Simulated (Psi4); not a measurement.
# UHF/6-311G(d) (density fitting) run of SiH2SF (SMILES F[SiH]S)

Aim: the energy difference between two shapes of SiH2SF at UHF/6-311G* (density fitting), from 2 runs. 

The calculation is run with Psi4 1.11.

3 further runs of the same task are left out: 1 that didn't finish, 2 set aside as unsound or not needed.

### 1 The system as given

SiH2SF: 5 atoms, total charge 0, spin state doublet. As SMILES, `F[SiH]S`. Geometry: relaxed at PBE0-D4/def2-TZVP. This is one conformer, not always the lowest.

Bond lengths: F1–Si2 1.603 Å, Si2–S3 2.122 Å, Si2–H4 1.489 Å, S3–H5 1.344 Å. Angles: F1–Si2–S3 112.5°, F1–Si2–H4 107.6°, S3–Si2–H4 105.3°, Si2–S3–H5 95.0°.

### 2 A single-point energy at UHF/6-311G(d) (density fitting)

Contents of job.inp:

```
memory 1600 mb

molecule m {
  0 2
  F
  Si 1 r2
  S 2 r3 1 a3
  H 2 r4 1 a4 3 d4
  H 3 r5 2 a5 4 d5

  r2 = 1.603458
  r3 = 2.121693
  a3 = 112.49846
  r4 = 1.489456
  a4 = 107.64003
  d4 = 115.52189
  r5 = 1.344382
  a5 = 95.03365
  d5 = 174.16715
  symmetry c1
  no_reorient
  no_com
}

set {
  basis     6-311G*
  reference uhf
  scf_type  df
}

energy('scf')
print_variables()
```

On the command line:

```bash
psi4 -i job.inp -o job.out -n 1
```

job.out (excerpt; [...] marks lines left out):

```text
[...]
  Running in c1 symmetry.
[...]
  Nuclear repulsion =  142.484396493348584
[...]
  Multiplicity = 2
[...]
  Nalpha       = 21
  Nbeta        = 20
[...]
    Number of basis functions: 76
[...]
   @DF-UHF iter   1:  -787.06936061028625   -5.68836e-01   5.41694e-03 ADIIS/DIIS
[...]
   @DF-UHF iter   9:  -787.13936337342170   -1.25448e-07   9.68270e-07 DIIS
[...]
   @S^2 Observed:                7.541555080E-01
[...]
    Orbital Energies [Eh]
    ---------------------
    Alpha Occupied:
       1A    -91.971744     2A    -68.858997     3A    -26.288614
       4A     -8.976220     5A     -6.659224     6A     -6.657827
       7A     -6.655411     8A     -6.201696     9A     -4.313104
      10A     -4.305684    11A     -4.304418    12A     -1.596804
      13A     -0.998139    14A     -0.772301    15A     -0.682643
      16A     -0.671477    17A     -0.636900    18A     -0.549106
      19A     -0.489077    20A     -0.414447    21A     -0.351627
    Alpha Virtual:
      22A      0.109269    23A      0.118953    24A      0.134907
      25A      0.181909    26A      0.227703    27A      0.232327
[...]
  @DF-UHF Final Energy:  -787.13936337342170
   => Energetics <=
    Nuclear Repulsion Energy =            142.4843964933485836
    One-Electron Energy =               -1375.0928550885130335
    Two-Electron Energy =                 445.4690952217426911
    Total Energy =                       -787.1393633734217019
  UHF NO Occupations:
  HONO-2 :   19  A 1.9997521
  HONO-1 :   20  A 1.9984486
[...]
 Multipole Moments:
 ------------------------------------------------------------------------------------
     Multipole            Electronic (a.u.)      Nuclear  (a.u.)        Total (a.u.)
 ------------------------------------------------------------------------------------
 L = 1.  Multiply by 2.5417464519 to convert [e a0] to [Debye]
 Dipole X            :         -0.5182212            0.0292228           -0.4889984
 Dipole Y            :          1.1181412           -0.8127703            0.3053709
 Dipole Z            :         -1.9813925            2.3868863            0.4054939
 Magnitude           :                                                    0.7048376
[...]
```

It took 2.3 s on 1 thread of AMD EPYC 7B13 (Zen 3), shared host; peak memory 0.2 GiB.

### 3 The distorted shape at the same level

Contents of input.json:

```json
{
  "schema_name": "qcschema_input",
  "schema_version": 1,
  "molecule": {
    "schema_name": "qcschema_molecule",
    "schema_version": 2,
    "symbols": ["F", "Si", "S", "H", "H"],
    "geometry": [-2.51754795, -1.29064326, 1.96644901, -0.8391121, -0.23669387, -0.8086516, 2.73374395, 1.16324548, -0.32403512, -1.27509648, -2.62175122, -2.19596002, 2.22802679, 2.9794537, 1.08904539],
    "molecular_charge": 0,
    "molecular_multiplicity": 2,
    "fix_symmetry": "c1",
    "fix_com": true,
    "fix_orientation": true
  },
  "driver": "energy",
  "model": {
    "method": "scf",
    "basis": "6-311G*"
  },
  "keywords": {
    "reference": "uhf",
    "scf_type": "df"
  }
}
```

On the command line:

```bash
psi4 --qcschema input.json -n 1 --memory 1600MB
```

stdout (excerpt; [...] marks lines left out):

```text
[...]
  Running in c1 symmetry.
[...]
  Nuclear repulsion =  138.927999857005915
[...]
  Multiplicity = 2
[...]
  Nalpha       = 21
  Nbeta        = 20
[...]
    Number of basis functions: 76
[...]
   @DF-UHF iter   1:  -787.02576913429016   -5.85260e-01   5.77931e-03 ADIIS/DIIS
[...]
   @DF-UHF iter  10:  -787.10586653896496   -1.99608e-08   4.19367e-07 DIIS
[...]
   @S^2 Observed:                7.547665455E-01
[...]
    Orbital Energies [Eh]
    ---------------------
    Alpha Occupied:
       1A    -91.984166     2A    -68.868032     3A    -26.233296
       4A     -8.992593     5A     -6.675960     6A     -6.674487
       7A     -6.671592     8A     -6.209306     9A     -4.321147
      10A     -4.312354    11A     -4.311956    12A     -1.510240
      13A     -1.041166    14A     -0.742326    15A     -0.633112
      16A     -0.612687    17A     -0.600570    18A     -0.558562
      19A     -0.512399    20A     -0.440579    21A     -0.346053
    Alpha Virtual:
      22A      0.094590    23A      0.109736    24A      0.138183
      25A      0.183726    26A      0.218955    27A      0.227759
[...]
  @DF-UHF Final Energy:  -787.10586653896496
   => Energetics <=
    Nuclear Repulsion Energy =            138.9279998570059149
    One-Electron Energy =               -1368.1177841971737053
    Two-Electron Energy =                 442.0839178012027446
    Total Energy =                       -787.1058665389650741
  UHF NO Occupations:
  HONO-2 :   19  A 1.9996927
  HONO-1 :   20  A 1.9982535
[...]
 Multipole Moments:
 ------------------------------------------------------------------------------------
     Multipole            Electronic (a.u.)      Nuclear  (a.u.)        Total (a.u.)
 ------------------------------------------------------------------------------------
 L = 1.  Multiply by 2.5417464519 to convert [e a0] to [Debye]
 Dipole X            :         -9.8638464           10.2873326            0.4234862
 Dipole Y            :         -3.3370996            4.0401266            0.7030270
 Dipole Z            :         -0.8104561            0.0854421           -0.7250140
 Magnitude           :                                                    1.0950949
[...]
```

The result, in JSON:

```text
{
 "driver": "energy",
 "model": {
  "method": "scf",
  "basis": "6-311G*"
 },
 "success": true,
 "return_result": -787.105866538965,
 "properties": {
  "calcinfo_nbasis": 76,
  "calcinfo_nmo": 76,
  "calcinfo_nalpha": 21,
  "calcinfo_nbeta": 20,
  "calcinfo_natom": 5,
  "nuclear_repulsion_energy": 138.92799985700591,
  "return_energy": -787.105866538965,
  "scf_one_electron_energy": -1368.1177841971737,
  "scf_two_electron_energy": 442.08391780120274,
  "scf_dipole_moment": [0.4234862081188311, 0.7030270310133995, -0.7250139684819048],
  "scf_total_energy": -787.105866538965,
  "scf_iterations": 10
 }
}
```

Wall time 2.5 s (1 thread of AMD EPYC 7B13 (Zen 3), shared host); peak memory 0.2 GiB.

### 4 Summary of results

At UHF/6-311G* (density fitting):

| quantity | value |
| --- | --- |
| first shape: total energy | -787.13936 Eh |
| first shape: dipole moment | 1.79 D |
| first shape: HOMO energy (highest over α and β) | -9.57 eV |
| first shape: LUMO energy (lowest over α and β) | 0.80 eV |
| first shape: ⟨S²⟩ | 0.754 |
| distorted shape: total energy | -787.10587 Eh |
| distorted shape: dipole moment | 2.78 D |
| distorted shape: HOMO energy (highest over α and β) | -9.42 eV |
| distorted shape: LUMO energy (lowest over α and β) | 0.88 eV |
| distorted shape: ⟨S²⟩ | 0.755 |
| energy change with the atoms displaced | 0.911 eV |

With the atoms displaced the energy rises by 0.91 eV (87.9 kJ/mol). The first shape isn't relaxed at this level, so the change isn't measured from a minimum.
